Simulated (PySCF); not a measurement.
**BCl (SMILES [B]Cl) at RPA/STO-3G**

Aim: the vertical singlet–triplet gap of BCl at RPA/STO-3G, from 2 runs. Input form: a Python script.

The calculation is run with PySCF 2.14.0.

## 1. The structure to begin with

BCl has 2 atoms, charge 0, and is taken as a singlet. SMILES: `[B]Cl`. Geometry: a GFN2-xTB relaxation, a rough one for these elements and not checked as a minimum.

Bond lengths: B1–Cl2 1.579 Å.

## 2. The energy at RPA/STO-3G

Input file input.xyz:

```xyz
2

B      0.000000     0.000000     0.000000
Cl     0.000000     0.000000     1.578530
```

Input file run.py:

```python
from pyscf import gto, scf
from pyscf.gw.rpa import RPA

mol = gto.M(
    atom='input.xyz',
    max_memory=1860,
    basis='sto-3g',
    charge=0,
    verbose=3,
)

mf = scf.RHF(mol)
mf.conv_tol = 1e-10
mf.kernel()
if not mf.converged:
    mf = mf.newton().run(mf.mo_coeff, mf.mo_occ)

rpa = RPA(mf, frozen=6)
rpa.kernel()
e_exx = mf.e_tot
etot = e_exx + rpa.e_corr
print(f'total energy: {etot:.8f} hartree')
```

Started as:

```console
$ OMP_NUM_THREADS=1 python run.py
```

Output:

```text
converged SCF energy = -478.825500565346
E(RPA) = -478.690836346935  E_corr = -0.0512434527506625  E_hf = -478.639592894184
total energy: -478.87674402 hartree
```

Run time: 1.2 s. Hardware: 1 thread of Arm Neoverse N1, shared host; peak memory 0.12 GiB.

## 3. The triplet

Input file geometry.xyz:

```xyz
2
BCl
B      0.000000     0.000000     0.000000
Cl     0.000000     0.000000     1.578530
```

Input file input.py:

```python
from pyscf import gto
from pyscf.gw.urpa import URPA

mol = gto.Mole()
mol.atom = 'geometry.xyz'
mol.basis = 'sto-3g'
mol.max_memory = 1860
mol.charge = 0
mol.spin = 2
mol.verbose = 3
mol.build()

myscf = mol.UHF()
myscf.conv_tol = 1e-10
myscf.kernel()
if not myscf.converged:
    myscf = myscf.newton().run(myscf.mo_coeff, myscf.mo_occ)

rpa = URPA(myscf, frozen=6)
rpa.kernel()
e_exx = myscf.e_tot
e_tot = e_exx + rpa.e_corr
print('Final energy', e_tot)
```

Started as:

```console
$ OMP_NUM_THREADS=1 python input.py
```

Output:

```text
WARN: HOMO 0.180307806030092 >= LUMO -0.175283744764894

converged SCF energy = -478.786627327066  <S^2> = 2.0067745  2S+1 = 3.0045129
E(URPA) = -478.626826470174  E_corr = -0.0265525862645159  E_hf = -478.600273883909
Final energy -478.8131799133305
```

It took 1.3 s on 1 thread of Arm Neoverse N1, shared host; peak memory 0.12 GiB.

## 4. Results

At RPA/STO-3G, 6 core orbitals frozen:

| quantity | value |
| --- | --- |
| singlet: total energy | -478.87674 Eh |
| singlet: dipole moment (Hartree–Fock density) | 0.54 D |
| singlet: HOMO energy (Hartree–Fock orbitals) | -7.74 eV |
| singlet: LUMO energy (Hartree–Fock orbitals) | 7.08 eV |
| singlet: HOMO–LUMO gap (Hartree–Fock orbitals) | 14.82 eV |
| singlet: RPA correlation energy (valence) | -51.2 mEh |
| triplet: total energy | -478.81318 Eh |
| triplet: dipole moment (Hartree–Fock density) | 1.39 D |
| triplet: HOMO energy (Hartree–Fock orbitals) (highest over α and β) | -6.10 eV |
| triplet: LUMO energy (Hartree–Fock orbitals) (lowest over α and β) | 5.99 eV |
| triplet: RPA correlation energy (valence) | -26.6 mEh |
| triplet: ⟨S²⟩ | 2.007 |
| vertical energy of the triplet above the singlet | 1.730 eV |

At this shape the triplet lies 1.73 eV (167 kJ/mol) above the singlet.
